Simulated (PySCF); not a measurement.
# C2H4FNS: core ionisation energies

C₂H₄FNS.
Atom-mapped SMILES: `[NH2:1][C:2](=[S:3])[CH2:4][F:5]`

Method: delta-SCF UKS SCAN, pcX-2 on the ionised atom, pcseg-1 elsewhere, spin-free X2C (PySCF 2.14.0). Vertical ΔSCF values, vacuum level as zero.

Q: List the computed XPS lines with their assignment.

A: 
```csv
atom(s),bonded to,level,binding energy (eV),above the level's lowest (eV),count
S3,C (double bond),S 1s,2475.89,0.00,1
F5,C,F 1s,693.09,0.00,1
N1,C and 2 H,N 1s,406.54,0.00,1
C4,"F, C and 2 H",C 1s,293.76,+0.58,1
C2,"N, S (double bond) and C",C 1s,293.18,0.00,1
```

The listed C 1s values span 0.58 eV, from C2 (bonded to N, S (double bond) and C) to C4 (bonded to F, C and 2 H). Summing the Pauling electronegativity differences to the bonded atoms, each weighted by its formal bond order, gives +0.55 for the lowest site and +0.73 for the highest.

Q: Which effective nuclear charge Zeff reproduces each element's mean 1s value in the hydrogen-like formula E = 13.606 eV × Zeff²?

A: C (Z = 6): mean 293.5 eV, Zeff = 4.64, Z − Zeff = 1.36; N (Z = 7): mean 406.5 eV, Zeff = 5.47, Z − Zeff = 1.53; F (Z = 9): mean 693.1 eV, Zeff = 7.14, Z − Zeff = 1.86; S (Z = 16): mean 2475.9 eV, Zeff = 13.49, Z − Zeff = 2.51. Means run over the listed sites, weighted by atom count.

Q: Which photon wavelength matches the C 1s of C2 threshold?

A: λ = hc/E = 12398.42 eV Å / 293.18 eV = 42.289 Å.

Not every level is listed. Spin contamination (⟨S²⟩ against 0.75 for a pure doublet) is marked for C 1s of C2 (0.91), which makes this value less certain. Geometry: PBE0-D3(BJ)/def2-SVP, one conformer, isolated molecule.

Conformer computed: `[NH2:1][C:2](=[S:3])[CH2:4][F:5]`: N1–C2–C4–F5 0°, H–N1–C2–S3 179°, H–N1–C2–S3 1°.

The PySCF run behind this (9 atoms in its input) took 29 s of wall time on one thread (processor not recorded).
